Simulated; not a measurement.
Voigt–Reuss–Hill shear modulus (GPa) of solids drawn from the class of carbides, at two levels: PBE (PAW), and PBEsol (plane waves, PAW).

| solid | PBE | PBEsol |
|---|---|---|
| hexagonal WC | 283 | 298 |
| rock-salt HfC | 181 | 190 |
| antifluorite Mg₂C (high-pressure phase) | 78.5 | 82.7 |
| rock-salt NbC | 203 | 215 |
| rock-salt ZrC | 162 | 171 |
| rock-salt TiC | 179 | 189 |
| rock-salt TaC | 219 | ? |

Question: Estimate the withheld PBEsol value from the other rows.

Answer: One way: carry over the typical ratio. The ratios PBEsol / PBE of the other rows, sorted from smallest to largest: 1.050, 1.053, 1.054, 1.056, 1.056, 1.059; median 1.0550. Rock-salt TaC: 219 × 1.0550 = 231 GPa; the run gives 232 GPa. The ratios spread from 1.050 to 1.059. Rock-salt TaC lies near the upper end of that spread.

Of 7 rows, PBEsol is the larger in 7 and the smaller in 0.

The program's runs of these crystals have no spin polarisation.

Spin–orbit coupling is left out, also for the solids with elements from indium on (hexagonal WC, rock-salt HfC, rock-salt TaC); its size isn't shown.

Each level is taken at its own relaxed cell. The program's density-functional and Hartree–Fock values are scalar-relativistic unless marked +SOC, with PAW data made under PBE.
